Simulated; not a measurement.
Debugging a ranking of conformers of C₃H₆O₂, SMILES C=C(O)CO (the DFT code, driven from Python).

`conformers_c3h6o2.py`:
```python
import dft as az
from rdkit import Chem
from rdkit.Chem import AllChem

rd = Chem.AddHs(Chem.MolFromSmiles("C=C(O)CO"))
ids = list(AllChem.EmbedMultipleConfs(rd, numConfs=20, randomSeed=891, pruneRmsThresh=0.4))
field = [energy for _, energy in AllChem.MMFFOptimizeMoleculeConfs(rd)]
distinct = {round(e, 2): i for i, e in zip(ids, field)}
chosen = sorted(distinct.items())[:5]
found = []
for force_field, index in chosen:
    system = az.Crystal.molecule()
    for atom, xyz in zip(rd.GetAtoms(), rd.GetConformer(index).GetPositions()):
        system = system.atom(atom.GetSymbol(), xyz.round(5).tolist())
    calc = (
        system.calculation()
        .basis(gaussian="6-31G*")
        .correlation("MP2")
        .charge(0.5)
    )
    found.append(calc.run(threads=1).report["free_energy_ev"])
print("conformer   MMFF (kcal/mol)   this level (kJ/mol)")
for (force_field, index), e in zip(chosen, found):
    print(f"{index:9d} {force_field - chosen[0][0]:17.2f} {96.485332 * (e - min(found)):17.3f}")
```

Output of `python conformers_c3h6o2.py`:
```text
Traceback (most recent call last):
  File "conformers_c3h6o2.py", line 21, in <module>
    found.append(calc.run(threads=1).report["free_energy_ev"])
                 ~~~~~~~~^^^^^^^^^^^
  ...
dft.RefusalError: invalid value for `total_charge`: a molecule in open space takes a whole number
```
(Library frames cut from the traceback.)

What is wrong, and how is it mended?

The fault: a molecule's charge must be whole. The correction:

```diff
--- before
+++ after
@@ -18,3 +18,2 @@
         .correlation("MP2")
-        .charge(0.5)
     )
```

After the fix:

Running `python conformers_c3h6o2.py` prints:
```text
conformer   MMFF (kcal/mol)   this level (kJ/mol)
        0              0.00            11.023
        1              0.20             0.000
        2              6.75            16.401
```

The conformers keep their force-field geometries. Hardware and time: 3.6 s on 1 thread of Arm Neoverse V2, on a shared host, peak memory 0.27 GiB.
